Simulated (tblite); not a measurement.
Species: C₄H₉NS.
Atom-mapped SMILES: `[CH3:1]/[N:2]=[C:3](\[CH3:4])[CH2:5][SH:6]` (hydrogens: H7, H8, H9 on C1; H10, H11, H12 on C4; H13, H14 on C5; H15 on S6)

The geometry is computed with GFN2-xTB (gas phase).

Give the optimised bond lengths and angles.

```csv
bond,length (Å),order
C1–N2,1.430,single
N2=C3,1.258,double
C3–C4,1.506,single
C3–C5,1.500,single
C5–S6,1.823,single
"C1–H7, C1–H8, C1–H9",1.092,single
"C4–H10, C4–H11, C4–H12",1.088,single
"C5–H13, C5–H14",1.093,single
S6–H15,1.333,single
```

Bonds in one row agree within 0.01 Å and their mean is given. Orders are formal, as drawn. A selection of angles:
```csv
angle,degrees
N2–C1–H7,114.7
N2–C1–H8,108.3
H7–C1–H8,108.8
H8–C1–H9,107.8
C1–N2–C3,124.2
N2–C3–C4,126.8
N2–C3–C5,118.8
C4–C3–C5,114.4
C3–C4–H10,109.8
C3–C4–H11,111.2
H10–C4–H11,109.0
H10–C4–H12,108.0
C3–C5–S6,113.4
C3–C5–H13,109.5
S6–C5–H13,108.0
H13–C5–H14,108.2
C5–S6–H15,92.3
```

Dihedral angles: C1–N2–C3–C4 0° (synperiplanar); N2–C3–C5–S6 3° (synperiplanar); H15–S6–C5–C3 -3° (synperiplanar). The mirror-image conformer, all signs reversed, is as good.

N2 (imine nitrogen) is bent (angle 124.2°). The C–N distances run from 1.258 Å (N2=C3, drawn double) to 1.430 Å (C1–N2, drawn single), a spread of 0.172 Å. Of the pairs four or more bonds apart, N2···H15 is among the closest relative to their van der Waals radii: 2.00 Å, 73 % of the sum of Bondi's values. The 6 heavy atoms lie in one plane (0.019 Å rms).

GFN2-xTB frequencies show an imaginary mode (43i cm⁻¹), so the point is no minimum at that level. Torsions: N2–C3–C5–S6 3°, C3–C5–S6–H -3°. 3 starts were optimised and ended at 0.00, 0.12 and 0.17 kcal/mol (GFN2-xTB); the lowest of these is shown.

Wall-clock times with 15 atoms in the input: GFN2-xTB harmonic vibrations run, 0.61 s; GFN2-xTB geometry optimisation, 0.7 s. They ran on one thread of Arm Neoverse N1. This isn't a like-for-like benchmark. The hosts were shared with other jobs.
